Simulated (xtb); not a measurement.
Energy landscape of H2S, triplet: collinear S-H-H surface. Scanned: S-H distance and H-H distance.

Computed with xtb with GFN1-xTB.

Energy in mEh above the lowest grid point; x is the S-H distance (Å), y the H-H distance (Å).

```
|5223479999999|
|4222469999999|
|4212357999999|
|4111246799999|
|5211234567888|
|5210123445555|
|6210012233444|
|7310001122222|
|8310000011111|
|9420000000000|
|9531000000000|
|9852110000111|
|9986433323333|
```
Scale: ten equal steps from 0.0 (start of '0') to 85.7 (end of '9'), in the order '0123456789'; the grid is unevenly spaced. Columns, left to right: x = 1.14, 1.26, 1.37, 1.49, 1.61, 1.75, 1.90, 2.07, 2.29, 2.58, 2.95, 3.46, 3.89. Rows, bottom to top: y = 0.63, 0.70, 0.76, 0.82, 0.89, 0.96, 1.05, 1.14, 1.27, 1.42, 1.63, 1.91, 2.15.

Values above 86 mEh are shown as the top step.

Where are the minima of this surface on the grid?

Points that lie below all their neighbours on the grid: x = 1.75, y = 0.82 (0.0 mEh).
